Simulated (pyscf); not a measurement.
SbH₃ + InH₃ -> H₂In–SbH₂ + H₂, a four-centre exchange (singlet surface; H–Sb, H–In broken, In–Sb, H–H formed). Single points on ωB97X-D3(BJ)/def2-SVP structures (PySCF, gas phase). Energies in kcal/mol from the separated reactants.

Small-basis levels: PySCF, no dispersion term, spherical d functions. AM1 to PM7: differences of heats of formation from MOPAC, which are fitted to 298 K values and so differ in kind from electronic energies by zero-point and thermal terms. GFN2-xTB: tblite. 

```json
[
 {"level": "HF/6-31G*+LANL2DZ", "barrier": "43.9", "reaction energy": "-11.5"},
 {"level": "MP2/6-31G*+LANL2DZ", "barrier": "34.7", "reaction energy": "-14.1"},
 {"level": "SVWN5/6-31G*+LANL2DZ", "barrier": "8.2", "reaction energy": "-15.8"},
 {"level": "BP86/6-31G*+LANL2DZ", "barrier": "18.8", "reaction energy": "-14.7"},
 {"level": "B3LYP/LANL2DZ", "barrier": "26.1", "reaction energy": "-11.0"},
 {"level": "B3LYP/6-31G*+LANL2DZ", "barrier": "26.5", "reaction energy": "-12.2"},
 {"level": "M06-2X/6-31G*+LANL2DZ", "barrier": "22.8", "reaction energy": "-14.5"},
 {"level": "PBE/def2-SVP", "barrier": "12.1", "reaction energy": "-15.5"},
 {"level": "B3LYP/def2-SVP", "barrier": "21.0", "reaction energy": "-13.5"},
 {"level": "GFN2-xTB", "barrier": "24.9", "reaction energy": "-9.7"},
 {"level": "PM6", "barrier": "39.1", "reaction energy": "-68.6"},
 {"level": "PM7", "barrier": "27.0", "reaction energy": "-56.6"},
 {"level": "ωB97M-D3(BJ)/def2-TZVP", "barrier": "21.3", "reaction energy": "-14.1"}
]
```

Against the last row the barrier runs from -13.1 (SVWN5/6-31G*+LANL2DZ) to +22.6 kcal/mol (HF/6-31G*+LANL2DZ). ωB97M-D3(BJ)/def2-TZVP has limits of its own. On the reactant side the descent ends in a complex, 6.9 kcal/mol under the separated species and 22.2 kcal/mol under the saddle at ωB97X-D3(BJ)/def2-TZVP. At the saddle there is also a short H–In contact that neither side keeps. At ωB97X-D3(BJ)/def2-TZVP the barrier from the zero used here is 15.3 kcal/mol. One saddle was located; it need not be the lowest between these sides. In the def2 sets elements past Kr carry core potentials, without spin-orbit coupling.
